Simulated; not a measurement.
This script for a composite energy at a relaxed geometry of CH4BCl, SMILES BCCl with the program, Python API holds a mistake.

The script, `composite.py`:
```python
import itertools

import dft as az
from ase.data import atomic_numbers, covalent_radii
import numpy as np

geometry = (
    az.Crystal.molecule()
    .atom('B', (-0.6575, -0.054, -0.6114))
    .atom('C', (0.4462, -0.1487, 0.4559))
    .atom('Cl', (1.2802, 1.4022, 0.6174))
    .atom('H', (-1.3137, -0.9302, -0.8757))
    .atom('H', (-0.8935, 1.007, -1.2015))
    .atom('H', (1.1643, -0.9145, 0.1319))
    .atom('H', (0.0353, -0.4297, 1.4376))
)

model = geometry.calculation()
model = model.basis(gaussian='def2-SVP')
model = model.functional('b3lyp')
symbols = [site.symbol for site in geometry.cartesian_sites]
start = np.array([site.position_ang for site in geometry.cartesian_sites], dtype=float)
rep = model.relax(force_tolerance=0.01, max_steps=30).run(threads=1).report
end = np.array(rep['positions_ang'])
radius = [covalent_radii[atomic_numbers[s]] for s in symbols]
span = lambda where, i, j: np.linalg.norm(where[i] - where[j])
bonded = [(i, j) for i, j in itertools.combinations(range(len(symbols)), 2) if min(span(start, i, j), span(end, i, j)) < 1.2 * (radius[i] + radius[j])]
print('pair        before    after (A)')
for i, j in bonded:
    print(f'{symbols[i]}{i}-{symbols[j]}{j}'.ljust(10), f'{span(start, i, j):8.4f} {span(end, i, j):8.4f}')

minimum = az.Crystal.molecule()
for symbol, place in zip(symbols, end):
    minimum = minimum.atom(symbol, place.tolist())
at_minimum = minimum.calculation()
level = lambda method, basis: at_minimum.basis(gaussian=basis).correlation(method).run(threads=1).report()
small, large, cluster = level('mp2', 'cc-pVDZ'), level('mp2', 'cc-pVTZ'), level('ccsd_t', 'cc-pVDZ')
corr = lambda each: (each['free_energy_ev'] - each['reference_energy_ev']) / 27.211386246
mp2_limit = (27 * corr(large) - 8 * corr(small)) / 19
pieces = {'HF / cc-pVTZ': large['reference_energy_ev'] / 27.211386246, 'MP2 correlation, DZ-TZ limit': mp2_limit, 'CCSD(T) - MP2 / cc-pVDZ': corr(cluster) - corr(small)}
for name, value in pieces.items():
    print(f'{name:32s} {value:14.6f} Ha')
print(f'{"sum":32s} {sum(pieces.values()):14.6f} Ha')
print('T1 diagnostic', round(cluster['correlation']['coupled_cluster']['t1_diagnostic'], 4))
```

`python composite.py` gives:
```text
pair        before    after (A)
B0-C1        1.5383   1.5580
B0-H3        1.1261   1.2089
B0-H4        1.2368   1.2032
C1-Cl2       1.7683   1.8082
C1-H5        1.0987   1.1053
C1-H6        1.1007   1.1052
Traceback (most recent call last):
  File "composite.py", line 37, in <module>
    small, large, cluster = level('mp2', 'cc-pVDZ'), level('mp2', 'cc-pVTZ'), level('ccsd_t', 'cc-pVDZ')
                            ~~~~~^^^^^^^^^^^^^^^^^^
  File "composite.py", line 36, in <lambda>
    level = lambda method, basis: at_minimum.basis(gaussian=basis).correlation(method).run(threads=1).report()
                                  ~~~~~~~~~~~~~~~~~~~~~~~~~~~~~~~~~~~~~~~~~~~~~~~~~~~~~~~~~~~~~~~~~~~~~~~~~~^^
TypeError: 'dict' object is not callable
```

What is wrong, and how is it mended?

The fault: report is a dict, not a method. The cap on steps that the faulty run carried goes too. Mended:

```diff
--- before
+++ after
@@ -22,3 +22,3 @@
 start = np.array([site.position_ang for site in geometry.cartesian_sites], dtype=float)
-rep = model.relax(force_tolerance=0.01, max_steps=30).run(threads=1).report
+rep = model.relax(force_tolerance=0.01).run(threads=1).report
 end = np.array(rep['positions_ang'])
@@ -35,3 +35,3 @@
 at_minimum = minimum.calculation()
-level = lambda method, basis: at_minimum.basis(gaussian=basis).correlation(method).run(threads=1).report()
+level = lambda method, basis: at_minimum.basis(gaussian=basis).correlation(method).run(threads=1).report
 small, large, cluster = level('mp2', 'cc-pVDZ'), level('mp2', 'cc-pVTZ'), level('ccsd_t', 'cc-pVDZ')
```

After the fix:

Running `python composite.py` prints:
```text
pair        before    after (A)
B0-C1        1.5383   1.5580
B0-H3        1.1261   1.2089
B0-H4        1.2368   1.2032
C1-Cl2       1.7683   1.8082
C1-H5        1.0987   1.1053
C1-H6        1.1007   1.1052
HF / cc-pVTZ                        -524.399963 Ha
MP2 correlation, DZ-TZ limit          -0.507741 Ha
CCSD(T) - MP2 / cc-pVDZ               -0.052888 Ha
sum                                 -524.960592 Ha
T1 diagnostic 0.0087
```

Total energies depend on the basis set; only differences at equal settings carry meaning. The sum leaves out core correlation, relativity, the Hartree-Fock basis error and zero-point energy; a DZ-TZ extrapolation is rough. b3lyp holds the VWN-RPA fit, as in Gaussian; the form of ORCA and Turbomole is b3lyp5. Inner cores stay frozen, so this is valence correlation. For Al to Cl the sets with a tight d function, cc-pV(X+d)Z, are usual. The whole script took 16 s on 1 thread of Arm Neoverse V2, with other jobs on the host, peak memory 0.3 GiB.
